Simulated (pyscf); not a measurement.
methane (CH₄) + [HO–Ga–OH]• -> H₃C–Ga(OH)–OH + H atom (H•), a substitution at C (doublet surface; C–H broken, C–Ga formed). Structures and frequencies: ωB97X-D3(BJ)/def2-SVP in PySCF. Energies in kcal/mol from the separated reactants.

Small-basis levels: PySCF, no dispersion term, spherical d functions. Open shells are spin-unrestricted. 

### Question
Quick HF/3-21G single points give ΔE‡ = 53.0 kcal/mol and ΔE = +15.0 kcal/mol. What does ωB97M-D3(BJ)/def2-TZVP give, and how far is the quick result from it?

### Answer
ωB97M-D3(BJ)/def2-TZVP gives ΔE‡ = 51.6 kcal/mol and ΔE = +32.1 kcal/mol. HF/3-21G lies 1.4 kcal/mol over it in the barrier and 17.1 kcal/mol under it in the reaction energy, so on this step it does not hold to within 3.0 kcal/mol. ωB97M-D3(BJ)/def2-TZVP has limits of its own. One saddle was located; it need not be the lowest between these sides. The angle at the attacked C is 175°. In the def2 sets elements up to Kr have no core potential.
